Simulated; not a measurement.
**C3H5NO: harmonic frequencies at the relaxed geometry in Python**

At which frequencies does C3H5NO vibrate? A script is to give harmonic frequencies at the relaxed geometry; the system is C3H5NO.

Program: an electronic-structure code through its Python package. Level of theory: CAM-B3LYP/6-31G*. These are calculated values, not measurements.

## 1. The system

Bond lengths: O1–C2 1.261 Å, C2–N3 1.289 Å, N3–C4 1.562 Å, C2–C5 1.481 Å, C4–C5 1.497 Å, O1–H6 1.019 Å, C4–H7 1.056 Å, C4–H8 1.101 Å, C5–H9 1.146 Å, C5–H10 1.093 Å. Angles (14 of 17 angles, heavy atoms first): O1–C2–N3 130.2°, O1–C2–C5 130.9°, N3–C2–C5 98.9°, C2–N3–C4 89.0°, N3–C4–C5 87.1°, C2–C5–C4 84.8°, C2–O1–H6 110.2°, N3–C4–H7 113.9°, N3–C4–H8 108.1°, C5–C4–H7 119.6°, C5–C4–H8 114.6°, C2–C5–H9 113.5°, C2–C5–H10 115.4°, C4–C5–H9 118.6°.

Input file c3h5no.xyz:

```xyz
10

O    -1.03540    1.78660   -0.11390
C    -0.49990    0.64650   -0.16190
N    -0.72320   -0.34470   -0.95540
C     0.43240   -1.13040   -0.25690
C     0.58160    0.04870    0.65410
H    -1.74820    1.87190   -0.83660
H     1.22340   -1.39220   -0.90490
H     0.00070   -2.02490    0.21770
H     0.30620   -0.07390    1.75930
H     1.54540    0.56130    0.60150
```

## 2. Script

freq_c3h5no.py reads:

```python
'''Vibrations of C3H5NO.'''

import warnings

import dft as az
import numpy as np

BASIS = '6-31G*'
XC = 'cam_b3lyp'

warnings.simplefilter('ignore', az.DeckWarning)

system = az.Crystal.molecule_from_extxyz('c3h5no.xyz')

setup = system.calculation().basis(gaussian=BASIS).functional(XC)
symbols = [site.symbol for site in system.cartesian_sites]
start = np.array([site.position_ang for site in system.cartesian_sites], dtype=float)
def progress(event):
    if event['event'] == 'relax_step':
        row = event['data']
        print(f'step {row["step"]:3d}  E = {row["lagrangian_ev"]:.6f} eV  max force {row["allowed_force_max_ev_ang"]:.4f} eV/A')


summary = setup.relax(force_tolerance=0.003).session().plan().execute(on_event=progress).report
end = np.array(summary['positions_ang'])

print('bond        before    after (A)')
for i, j in [(0, 1), (0, 5), (1, 2), (1, 4), (2, 3), (3, 4), (3, 6), (3, 7), (4, 8), (4, 9)]:
    d0, d1 = (np.linalg.norm(xyz[i] - xyz[j]) for xyz in (start, end))
    print(f'{symbols[i]}{i}-{symbols[j]}{j}'.ljust(10), f'{d0:8.4f} {d1:8.4f}')
for i, j, k in [(1, 0, 5), (0, 1, 2), (0, 1, 4), (2, 1, 4), (1, 2, 3), (2, 3, 4), (2, 3, 6), (2, 3, 7)]:
    u, v = end[i] - end[j], end[k] - end[j]
    print(f'angle {symbols[i]}{i}-{symbols[j]}{j}-{symbols[k]}{k}: {np.degrees(np.arccos(np.clip(u @ v / np.linalg.norm(u) / np.linalg.norm(v), -1, 1))):.2f} deg')

# same settings at the minimum
minimum = az.Crystal.molecule()
for symbol, xyz in zip(symbols, end):
    minimum = minimum.atom(symbol, xyz.tolist())
vibrating = (
    minimum.calculation()
    .basis(gaussian=BASIS)
    .functional(XC)
    .phonons(temperatures=(100, 500, 100))
)
vib = vibrating.run(threads=1).report['vibrations']
sums = vib['harmonic_sums']
modes = [m['omega_inv_cm'] for m in sums['modes_at_gamma'] if m['rigid_motion'] == 'no']
print('frequencies (1/cm):', ' '.join(f'{w:.0f}' for w in modes))
print('imaginary modes:', sum(w < 0 for w in modes), ' zero-point energy:', round(sums['zero_point_energy_ev'], 4), 'eV')
print('T (K)   F_vib (eV)   S_vib (meV/K)   C_vib (meV/K)')
for row in zip(sums['temperatures_k'], sums['vibrational_free_energy_ev'], vib['entropy_ev_per_k'], vib['heat_capacity_ev_per_k']):
    print(f'{row[0]:6.1f} {row[1]:11.4f} {1000 * row[2]:13.4f} {1000 * row[3]:15.4f}')
```

## 3. The input behind the calls

The engine receives this input (first run):

```yaml
crystal:
  periodic: [false, false, false]
  atoms:
    - { symbol: O, position_ang: [-1.0354, 1.7866, -0.1139] }
    - { symbol: C, position_ang: [-0.4999, 0.6465, -0.1619] }
    - { symbol: "N", position_ang: [-0.7232, -0.3447, -0.9554] }
    - { symbol: C, position_ang: [0.4324, -1.1304, -0.2569] }
    - { symbol: C, position_ang: [0.5816, 0.0487, 0.6541] }
    - { symbol: H, position_ang: [-1.7482, 1.8719, -0.8366] }
    - { symbol: H, position_ang: [1.2234, -1.3922, -0.9049] }
    - { symbol: H, position_ang: [0.0007, -2.0249, 0.2177] }
    - { symbol: H, position_ang: [0.3062, -0.0739, 1.7593] }
    - { symbol: H, position_ang: [1.5454, 0.5613, 0.6015] }
basis:
  gaussian:
    orbitals: "6-31G*"
hamiltonian:
  xc: cam_b3lyp
relax:
  f_tol: 0.003
```

## 4. The run

On the command line:

```sh
$ python freq_c3h5no.py
```

Output:

```text
step   1  E = -6724.521665 eV  max force 4.2083 eV/A
step   2  E = -6724.856279 eV  max force 1.6977 eV/A
step   3  E = -6724.920754 eV  max force 0.2431 eV/A
step   4  E = -6724.925736 eV  max force 0.1204 eV/A
step   5  E = -6724.926402 eV  max force 0.0480 eV/A
step   6  E = -6724.926495 eV  max force 0.0151 eV/A
step   7  E = -6724.926504 eV  max force 0.0059 eV/A
step   8  E = -6724.926506 eV  max force 0.0013 eV/A
bond        before    after (A)
O0-C1        1.2605   1.3336
O0-H5        1.0187   0.9735
C1-N2        1.2892   1.2792
C1-C4        1.4808   1.4944
N2-C3        1.5623   1.4967
C3-C4        1.4975   1.5549
C3-H6        1.0555   1.0930
C3-H7        1.1008   1.0930
C4-H8        1.1456   1.0926
C4-H9        1.0929   1.0926
angle C1-O0-H5: 107.02 deg
angle O0-C1-N2: 129.04 deg
angle O0-C1-C4: 129.31 deg
angle N2-C1-C4: 101.65 deg
angle C1-N2-C3: 88.99 deg
angle N2-C3-C4: 89.80 deg
angle N2-C3-H6: 112.75 deg
angle N2-C3-H7: 112.75 deg
frequencies (1/cm): 245 424 451 592 725 827 922 977 1026 1092 1143 1192 1222 1255 1287 1479 1519 1561 1773 3106 3119 3157 3176 3731
imaginary modes: 0  zero-point energy: 2.2316 eV
T (K)   F_vib (eV)   S_vib (meV/K)   C_vib (meV/K)
 100.0      2.2313        0.0144          0.0479
 200.0      2.2264        0.0937          0.2105
 300.0      2.2111        0.2185          0.4253
 400.0      2.1817        0.3719          0.6495
 500.0      2.1362        0.5387          0.8475
```

Wall time 2.9 min (1 thread of Arm Neoverse V2, shared host); peak memory 0.27 GiB.

## 5. Inputs of later runs

The engine's inputs for the other runs:

Run 2, against run 1:

```diff
@@ -4,10 +4,10 @@
-    - { symbol: O, position_ang: [-1.0354, 1.7866, -0.1139] }
-    - { symbol: C, position_ang: [-0.4999, 0.6465, -0.1619] }
-    - { symbol: "N", position_ang: [-0.7232, -0.3447, -0.9554] }
-    - { symbol: C, position_ang: [0.4324, -1.1304, -0.2569] }
-    - { symbol: C, position_ang: [0.5816, 0.0487, 0.6541] }
-    - { symbol: H, position_ang: [-1.7482, 1.8719, -0.8366] }
-    - { symbol: H, position_ang: [1.2234, -1.3922, -0.9049] }
-    - { symbol: H, position_ang: [0.0007, -2.0249, 0.2177] }
-    - { symbol: H, position_ang: [0.3062, -0.0739, 1.7593] }
-    - { symbol: H, position_ang: [1.5454, 0.5613, 0.6015] }
+    - { symbol: O, position_ang: [-1.0769965711482938, 1.8185513725842992, -0.12322986864337944] }
+    - { symbol: C, position_ang: [-0.4831875509455875, 0.6253190727843111, -0.1699603962710857] }
+    - { symbol: "N", position_ang: [-0.6945238467921756, -0.34890450202432116, -0.971546913288237] }
+    - { symbol: C, position_ang: [0.3680900163991969, -1.128511274661236, -0.26214842487779316] }
+    - { symbol: C, position_ang: [0.6017042576494297, 0.0730444853880846, 0.6967433492870863] }
+    - { symbol: H, position_ang: [-1.737891612267827, 1.8360446207138688, -0.8377353440761315] }
+    - { symbol: H, position_ang: [1.2108643011888733, -1.3813348149275844, -0.9106256327142039] }
+    - { symbol: H, position_ang: [-0.01731156501460584, -2.0362146716021505, 0.20928796599224644] }
+    - { symbol: H, position_ang: [0.3417215527174424, -0.08224002297358175, 1.7465365730685896] }
+    - { symbol: H, position_ang: [1.570531018213547, 0.5731457347183099, 0.6256786915229086] }
@@ -19,2 +19,5 @@
-relax:
-  f_tol: 0.003
+phonons:
+  temperatures:
+    t_min: 100.0
+    t_max: 500.0
+    t_step: 100.0
```

## 6. The runs side by side

The 2 runs, in the order started:

```csv
run,kind of run,energy from run 2 (eV),SCF cycles in all,CPU time (s)
1,relaxation,0.0000,73,29
2,phonons,0.0000,376,140
```

## 7. How the relaxation of run 1 went

The steps of the relaxation:

```csv
step,E - E(step 1) (eV),largest force component (eV/Å)
1,0.0000,4.2083
2,-0.3346,1.6977
3,-0.3991,0.2431
4,-0.4041,0.1205
5,-0.4047,0.0480
6,-0.4048,0.0151
7,-0.4048,0.0059
8,-0.4048,0.0013
```

Step 1 is the start.

Before: Bond lengths: O1–C2 1.261 Å, C2–N3 1.289 Å, N3–C4 1.562 Å, C2–C5 1.481 Å, C4–C5 1.497 Å, O1–H6 1.019 Å, C4–H7 1.056 Å, C4–H8 1.101 Å, C5–H9 1.146 Å, C5–H10 1.093 Å. Angles (14 of 17 angles, heavy atoms first): O1–C2–N3 130.2°, O1–C2–C5 130.9°, N3–C2–C5 98.9°, C2–N3–C4 89.0°, N3–C4–C5 87.1°, C2–C5–C4 84.8°, C2–O1–H6 110.2°, N3–C4–H7 113.9°, N3–C4–H8 108.1°, C5–C4–H7 119.6°, C5–C4–H8 114.6°, C2–C5–H9 113.5°, C2–C5–H10 115.4°, C4–C5–H9 118.6°.

After: Bond lengths: O1–C2 1.334 Å, C2–N3 1.279 Å, N3–C4 1.497 Å, C2–C5 1.494 Å, C4–C5 1.555 Å, O1–H6 0.973 Å, C4–H7 1.093 Å, C4–H8 1.093 Å, C5–H9 1.093 Å, C5–H10 1.093 Å. Angles (14 of 17 angles, heavy atoms first): O1–C2–N3 129.0°, O1–C2–C5 129.3°, N3–C2–C5 101.6°, C2–N3–C4 89.0°, N3–C4–C5 89.8°, C2–C5–C4 79.6°, C2–O1–H6 107.0°, N3–C4–H7 112.7°, N3–C4–H8 112.7°, C5–C4–H7 115.4°, C5–C4–H8 115.4°, C2–C5–H9 115.9°, C2–C5–H10 115.9°, C4–C5–H9 116.5°.

## 8. Harmonic frequencies

Frequencies (cm⁻¹; negative: imaginary): 245, 424, 451, 592, 725, 827, 922, 977, 1026, 1092, 1143, 1192, 1222, 1255, 1287, 1479, 1519, 1561, 1773, 3106, 3119, 3157, 3176, 3731.

## 9. Results

| quantity | value |
| --- | --- |
| runs compared | 2 |
| moves of the relaxation of run 1 | 7 |
| energy gained in run 1 | 0.405 eV |
| last largest force component of run 1 | 0.0013 eV/Å |
| highest frequency | 3731 cm⁻¹ |
| imaginary modes | 0 |
| zero-point energy | 2.232 eV |

In words: In CPU time, run 2 (phonons) cost about 4.9 times as much as run 1 (relaxation). Run 1: The relaxation took 7 moves; the largest shift is 0.065 Å, of atom 4 (C). All frequencies are real, so the geometry is a minimum. Harmonic values run a few per cent above measured fundamentals as a rule. Caveats:
- Total energies depend on the basis set; only differences at equal settings carry meaning.
- The frequencies are harmonic and unscaled, in a modest basis.
